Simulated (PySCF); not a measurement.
Which proton of 1,2-butadiene is most acidic?

Parent: 1,2-butadiene, `C=C=CC` (C4H6). Atom numbers as in the mapped SMILES `[CH2:1]=[C:2]=[CH:3][CH3:4]`.

Level of theory: ωB97X-D3(BJ)/ma-def2-TZVP single points in PySCF, grid level 2; every species was optimised with PBE0-D3(BJ)/ma-def2-SVP. Thermal corrections: PBE0-D3(BJ)/ma-def2-SVP frequencies, unscaled, ideal gas at 298.15 K and 1 bar, quasi-RRHO entropy.

```jsonl
{"site": "C3 (alkene carbon)", "product": "C=C=[C-]C", "ΔH(acid) / kcal/mol": "389.2", "ΔG(acid) / kcal/mol": "381.1", "gas share": "50 %", "above best in 1,4-dioxane / kcal/mol": "0.34"}
{"site": "C1 (alkene carbon)", "product": "[CH-]=C=CC", "ΔH(acid) / kcal/mol": "389.2", "ΔG(acid) / kcal/mol": "381.3", "gas share": "35 %", "above best in 1,4-dioxane / kcal/mol": "0.00"}
{"site": "C4 (allylic carbon)", "product": "C=C=C[CH2-]", "ΔH(acid) / kcal/mol": "389.3", "ΔG(acid) / kcal/mol": "381.8", "gas share": "15 %", "above best in 1,4-dioxane / kcal/mol": "1.79"}
```

ΔH and ΔG refer to AH → A⁻ + H⁺ in the gas phase. Shares are Boltzmann weights among the listed products; an error of 10 kJ/mol changes a ratio about 56-fold. Sites whose products fell apart, merged with another or lost in a GFN2-xTB screen aren't listed. Values in solvent are IEF-PCM free energies relative to the most favourable product.

C3 (alkene carbon) comes out 0.2 kcal/mol ahead of C1 in free energy (0.21 kcal/mol in electronic energy). That lies inside the method's error, so the order is undecided and the shares mean little.

In 1,4-dioxane the product from C1 is solvated 31.6 kcal/mol more strongly than the parent (electrostatics only); C1 comes first there, though a continuum can't settle small differences.

Vertical detachment energies of the anions: `C=C=C[CH2-]` 1.16 eV, `C=C=[C-]C` 1.16 eV, `[CH-]=C=CC` 1.32 eV.

Measured values (NIST Chemistry WebBook, evaluated or the median of agreeing entries): deprotonation enthalpy (ΔH) 1608 kJ/mol (computed 1628, difference 20); gas-phase acidity (ΔG) 1574 kJ/mol (computed 1595, difference 21). These are compared with the most favourable site that keeps the skeleton.

Caveats: the order of C3 and C1, of C1 and C4 is undecided: the gaps lie inside the method's error (some 10 kJ/mol, one structure a species).

The PySCF run behind this (10 atoms in its input) took 7.7 min (wall time) on one thread of Arm Neoverse V2, with a peak memory of 0.64 GiB. The host was shared with other jobs, which can slow a run.
